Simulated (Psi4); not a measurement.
# MgH2 (SMILES [H][Mg][H]): B2PLYP/cc-pVTZ (density fitting for correlation)

Aim: the vertical ionisation energy of MgH2 at B2PLYP/cc-pVTZ (density fitting for correlation), from 2 runs. 

Program for the calculation: Psi4 1.11.

2 further runs of the same task are left out: 1 that didn't finish, 1 set aside as unsound or not needed.

### Step 1. The structure to begin with

The species is MgH2 (3 atoms), meant as a singlet with charge 0. As SMILES, `[H][Mg][H]`. The shape comes from GFN2-xTB, which is rough for such elements, and wasn't checked as a minimum.

Bond lengths: Mg1–H2 1.630 Å, Mg1–H3 1.633 Å. Angles: H2–Mg1–H3 179.9°.

### Step 2. A single-point energy at B2PLYP/cc-pVTZ (density fitting for correlation)

Contents of run.py:

```python
import psi4

psi4.set_memory(1600000000)
psi4.set_num_threads(1)
psi4.set_output_file('h2mg.out', False)

molecule = psi4.geometry("""
0 1
Mg     0.000850     0.000480     0.000960
H     -0.017730    -0.021700     1.630720
H      0.016880     0.021220    -1.631680
symmetry c1
""")

options = {'basis': 'cc-pVTZ', 'puream': True, 'e_convergence': 1e-09, 'd_convergence': 1e-08, 'scf_type': 'pk', 'dft_radial_points': 99, 'dft_spherical_points': 590, 'num_frozen_docc': 1}
psi4.set_options(options)

energy_value = psi4.energy('b2plyp')
print(f'total energy {energy_value:.8f} hartree = {energy_value * 27.211386:.5f} eV')
for k, v in sorted(psi4.core.scalar_variables().items()):
    print(f'{k:45s} {v:18.10f}')
```

Command:

```console
$ python run.py
```

h2mg.out:

```text
[...]
  Running in c1 symmetry.
[...]
  Nuclear repulsion =    7.946907075330554
[...]
  Multiplicity = 1
[...]
  Nalpha       = 7
  Nbeta        = 7
[...]
    Number of basis functions: 62
[...]
   @RKS iter   1:  -201.08056848139549   -4.15908e-01   2.52746e-03 ADIIS/DIIS
[...]
   @RKS iter   7:  -201.10262670852762   -3.78009e-12   1.14744e-09 DIIS
[...]
    Orbital Energies [Eh]
    ---------------------
    Doubly Occupied:
       1A    -47.741874     2A     -3.376580     3A     -2.029062
       4A     -2.029062     5A     -2.023212     6A     -0.360478
       7A     -0.307028
[...]
  @RKS Final Energy:  -201.10262670852762
   => Energetics <=
    Nuclear Repulsion Energy =              7.9469070753305537
    One-Electron Energy =                -296.4683367451040112
    Two-Electron Energy =                  95.6510877914197124
    DFT Exchange-Correlation Energy =      -8.2322848301738549
    Empirical Dispersion Energy =           0.0000000000000000
    VV10 Nonlocal Energy =                  0.0000000000000000
    Total Energy =                       -201.1026267085275947
[...]
 Multipole Moments:
 ------------------------------------------------------------------------------------
     Multipole            Electronic (a.u.)      Nuclear  (a.u.)        Total (a.u.)
 ------------------------------------------------------------------------------------
 L = 1.  Multiply by 2.5417464519 to convert [e a0] to [Debye]
 Dipole X            :         -0.0053388            0.0025309           -0.0028079
 Dipole Y            :          0.0049774           -0.0024891            0.0024883
 Dipole Z            :          0.0000000           -0.0000000            0.0000000
 Magnitude           :                                                    0.0037518
[...]
```

On the terminal:

```text
total energy -201.12880876 hartree = -5472.99365 eV
B2PLYP DOUBLE-HYBRID CORRECTION ENERGY             -0.0261820532
B2PLYP TOTAL ENERGY                              -201.1288087617
CURRENT ENERGY                                   -201.1288087617
CURRENT REFERENCE ENERGY                         -201.1026267085
DD SOLVATION ENERGY                                 0.0000000000
DFT FUNCTIONAL TOTAL ENERGY                      -201.1026267085
DFT TOTAL ENERGY                                 -201.1288087617
DFT VV10 ENERGY                                     0.0000000000
DFT XC ENERGY                                      -8.2322848302
DOUBLE-HYBRID CORRECTION ENERGY                    -0.0261820532
GRID ELECTRONS ALPHA                                6.9999999928
GRID ELECTRONS BETA                                 6.9999999928
GRID ELECTRONS TOTAL                               13.9999999856
NUCLEAR REPULSION ENERGY                            7.9469070753
ONE-ELECTRON ENERGY                              -296.4683367451
PCM POLARIZATION ENERGY                             0.0000000000
PE ENERGY                                           0.0000000000
SCF ITERATION ENERGY                             -201.1026267085
SCF ITERATIONS                                      7.0000000000
SCF TOTAL ENERGY                                 -201.1026267085
TWO-ELECTRON ENERGY                                95.6510877914
XC GRID RADIAL POINTS                              99.0000000000
XC GRID SPHERICAL POINTS                          590.0000000000
XC GRID TOTAL POINTS                           168324.0000000000
```

Wall time 5.4 s (1 thread of Intel Xeon 6975P-C (Granite Rapids), shared host); peak memory 0.88 GiB.

### Step 3. The doublet cation at the same level

Contents of h2mg.py:

```python
import psi4

psi4.set_memory('1600 MB')
psi4.set_num_threads(1)
psi4.core.set_output_file('output.dat', False)

geom = psi4.geometry("""
1 2
Mg     0.000850     0.000480     0.000960
H     -0.017730    -0.021700     1.630720
H      0.016880     0.021220    -1.631680
symmetry c1
no_reorient
no_com
""")

options = {'basis': 'cc-pVTZ', 'reference': 'uks', 'puream': True, 'e_convergence': 1e-09, 'd_convergence': 1e-08, 'scf_type': 'pk', 'dft_radial_points': 99, 'dft_spherical_points': 590, 'num_frozen_docc': 1, 'maxiter': 200}
psi4.set_options(options)

e = psi4.energy("b2plyp")
print(f'b2plyp energy: {e:.10f} Eh')
```

Command:

```console
$ python h2mg.py
```

output.dat:

```text
[...]
  Running in c1 symmetry.
[...]
  Nuclear repulsion =    7.946907075330553
[...]
  Multiplicity = 2
[...]
  Nalpha       = 7
  Nbeta        = 6
[...]
    Number of basis functions: 62
[...]
   @UKS iter   1:  -200.73740086680857   -7.27407e-02   1.44064e-03 DIIS/ADIIS
[...]
   @UKS iter  10:  -200.75197956767661   -2.69296e-10   7.09734e-09 DIIS
[...]
   @S^2 Observed:                8.181491294E-01
[...]
    Orbital Energies [Eh]
    ---------------------
    Alpha Occupied:
       1A    -48.052044     2A     -3.678323     3A     -2.332022
       4A     -2.328835     5A     -2.328835     6A     -0.700232
       7A     -0.663855
    Alpha Virtual:
       8A     -0.199330     9A     -0.197454    10A     -0.197446
      11A     -0.082560    12A     -0.078351    13A     -0.031463
      14A     -0.031463    15A     -0.005948    16A     -0.005947
      17A      0.040207    18A      0.040207    19A      0.047802
      20A      0.106498    21A      0.209724    22A      0.375216
      23A      0.375218    24A      0.386395    25A      0.390903
[...]
  @UKS Final Energy:  -200.75197956767661
   => Energetics <=
    Nuclear Repulsion Energy =              7.9469070753305528
    One-Electron Energy =                -292.2340228564081599
    Two-Electron Energy =                  91.6360963085538316
    DFT Exchange-Correlation Energy =      -8.1009600951528267
    Empirical Dispersion Energy =           0.0000000000000000
    VV10 Nonlocal Energy =                  0.0000000000000000
    Total Energy =                       -200.7519795676766137
[...]
 Multipole Moments:
 ------------------------------------------------------------------------------------
     Multipole            Electronic (a.u.)      Nuclear  (a.u.)        Total (a.u.)
 ------------------------------------------------------------------------------------
 L = 1.  Multiply by 2.5417464519 to convert [e a0] to [Debye]
 Dipole X            :         -0.0151590            0.0176689            0.0025100
 Dipole Y            :         -0.0084990            0.0099778            0.0014788
 Dipole Z            :         -0.0257913            0.0199555           -0.0058358
 Magnitude           :                                                    0.0065225
[...]
```

The script printed:

```text
b2plyp energy: -200.7702504877 Eh
```

It took 8.1 s on 1 thread of Intel Xeon 6975P-C (Granite Rapids), shared host; peak memory 0.88 GiB.

### Step 4. Results

At B2PLYP/cc-pVTZ (density fitting for correlation), 1 core orbital frozen:

| quantity | value |
| --- | --- |
| singlet MgH2: total energy | -201.12881 Eh |
| singlet MgH2: HOMO energy (SCF part's orbitals) | -8.35 eV |
| singlet MgH2: LUMO energy (SCF part's orbitals) | 0.04 eV |
| singlet MgH2: HOMO–LUMO gap (SCF part's orbitals) | 8.40 eV |
| doublet cation: total energy | -200.77025 Eh |
| doublet cation: HOMO energy (SCF part's orbitals) (highest over α and β) | -15.35 eV |
| doublet cation: LUMO energy (SCF part's orbitals) (lowest over α and β) | -10.80 eV |
| doublet cation: ⟨S²⟩ | 0.818 |
| vertical ionisation energy (to the doublet cation) | 9.757 eV |

What this shows: The vertical ionisation energy comes to 9.76 eV (941 kJ/mol). −ε(HOMO) before ionisation, 8.35 eV, is 1.40 eV below this ionisation energy.
